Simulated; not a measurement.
## A barrier at the coupled-cluster level

Start structure (CH$_{6}$N$_{2}$O, closed shell), relaxed at PBE0-D4/def2-TZVP:

| atom | x (Å) | y (Å) | z (Å) |
| --- | --- | --- | --- |
| H1 | 0.2885 | -1.1944 | 0.3170 |
| N2 | 1.0957 | -0.6162 | 0.1032 |
| C3 | 0.8739 | 0.6400 | -0.3247 |
| H4 | 1.7811 | 1.1745 | -0.6248 |
| N5 | -0.2937 | 1.1601 | -0.3560 |
| H6 | -1.4929 | -0.1686 | 0.0807 |
| O7 | -1.7378 | -1.0842 | 0.3494 |
| H8 | 1.9966 | -1.0361 | -0.0157 |
| H9 | -0.2678 | 2.1152 | -0.6876 |
| H10 | -2.2436 | -0.9905 | 1.1586 |

The step: CH₄N₂ ([NH][CH][NH2]) + H₂O → CH₄N₂ ([NH][CH][NH2]) + H₂O; bonds formed: H1–O7, N5–H6; bonds broken: H1–N2, H6–O7. Program: an electronic-structure code. Basis: def2-TZVPP and def2-QZVPP. Cores are frozen in the correlated methods. Extrapolation: Hartree–Fock as exp(−7.88 √X), correlation as X^−2.97. Energies below are by CCSD(T) at an estimated basis limit (MP2 extrapolated from triple and quadruple zeta, plus CCSD(T) − MP2 in triple zeta).

Task: What are the electronic barrier and the energy of the step, from the start structure to the end structure? (Judge from chemistry; the value comes from the calculation.)

Result: Computed: Barrier 0.838 eV; step energy 0.000 eV (both ends alike: a degenerate step); reverse barrier, their difference, 0.838 eV. Barrier and step energy count from the start structure, the reverse barrier from the end structure.

The saddle point: One imaginary mode of 1351i cm⁻¹.
```csv
pair,start (Å),saddle (Å),end (Å)
H1–O7,2.03,1.33,0.99
N5–H6,1.84,1.18,1.02
H1–N2,1.02,1.18,1.84
H6–O7,0.99,1.33,2.03
```

Zero-point energy (harmonic, PBE0-D4): ZPE is 2.282 eV at the start and 2.125 eV at the saddle, so the barrier goes from 0.838 to 0.681 eV.

The T1 diagnostic stays at or below 0.016.

Labels in which every atom is bracketed show which atoms are joined, not bond orders.

For scale, one of the runs: CCSD(T)/def2-TZVPP, 208 basis functions, launched by `dft run in.yaml --threads 4 --pin off --events-out ev --progress --plain --max-ram 9574MiB`. Hardware: 4 CPU threads of an AMD EPYC 9R45, shared host. Wall time 15 s; peak host memory 3.1 GiB.
